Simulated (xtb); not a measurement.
xtb input (GFN2-xTB):

```bash
xtb mol.xyz --gfn 2 --sp --chrg 1 --uhf 0
```
mol.xyz:
```
1

Ga     0.00000000     0.00000000     0.00000000
```

End of the output:

```
         :::::::::::::::::::::::::::::::::::::::::::::::::::::
         ::                     SUMMARY                     ::
         :::::::::::::::::::::::::::::::::::::::::::::::::::::
         :: total energy              -0.777071898873 Eh    ::
         :: gradient norm              0.000000000000 Eh/a0 ::
         :: HOMO-LUMO gap              7.989600752413 eV    ::
         ::.................................................::
         :: SCC energy                -0.777071898873 Eh    ::
         :: -> isotropic ES            0.137960979984 Eh    ::
         :: -> anisotropic ES          0.000000000000 Eh    ::
         :: -> anisotropic XC          0.000000000000 Eh    ::
         :: -> dispersion              0.000000000000 Eh    ::
Note: The following floating-point exceptions are signalling: IEEE_DENORMAL
normal termination of xtb
         :: repulsion energy           0.000000000000 Eh    ::
         :: add. restraining           0.000000000000 Eh    ::
         :: total charge               1.000000000000 e     ::
         :::::::::::::::::::::::::::::::::::::::::::::::::::::

           -------------------------------------------------
          |                Property Printout                |
           -------------------------------------------------

    * Orbital Energies and Occupations

         #    Occupation            Energy/Eh            Energy/eV
      -------------------------------------------------------------
         1        2.0000           -0.7726973             -21.0262 (HOMO)
         2                         -0.4790849             -13.0366 (LUMO)
         3                         -0.4790849             -13.0366
         4                         -0.4790849             -13.0366
         5                         -0.2717430              -7.3945
         6                         -0.2717430              -7.3945
         7                         -0.2717430              -7.3945
         8                         -0.2717430              -7.3945
         9                         -0.2717430              -7.3945
      -------------------------------------------------------------
                  HL-Gap            0.2936124 Eh            7.9896 eV
             Fermi-level           -0.6258911 Eh          -17.0314 eV

     #   Z          covCN         q      C6AA      α(0)
     1  31 Ga       0.000     1.000   439.125    53.069

 Mol. C6AA /au·bohr⁶  :        439.125005
 Mol. C8AA /au·bohr⁸  :      49365.630956
 Mol. α(0) /au        :         53.068942

Wiberg/Mayer (AO) data.
largest (>0.10) Wiberg bond orders for each atom

 ---------------------------------------------------------------------------
     #   Z sym  total        # sym  WBO       # sym  WBO       # sym  WBO
 ---------------------------------------------------------------------------
     1  31 Ga   0.000
 ---------------------------------------------------------------------------

molecular dipole:
                 x           y           z       tot (Debye)
 q only:        0.000       0.000       0.000
   full:        0.000       0.000       0.000       0.000
molecular quadrupole (traceless):
                xx          xy          yy          xz          yz          zz
 q only:        0.000       0.000       0.000       0.000       0.000       0.000
  q+dip:        0.000       0.000       0.000       0.000       0.000       0.000
   full:        0.000       0.000       0.000       0.000       0.000       0.000

           -------------------------------------------------
          | TOTAL ENERGY               -0.777071898873 Eh   |
          | GRADIENT NORM               0.000000000000 Eh/α |
          | HOMO-LUMO GAP               7.989600752413 eV   |
           -------------------------------------------------

------------------------------------------------------------------------
------------------------------------------------------------------------
 total:
 SCF:
```
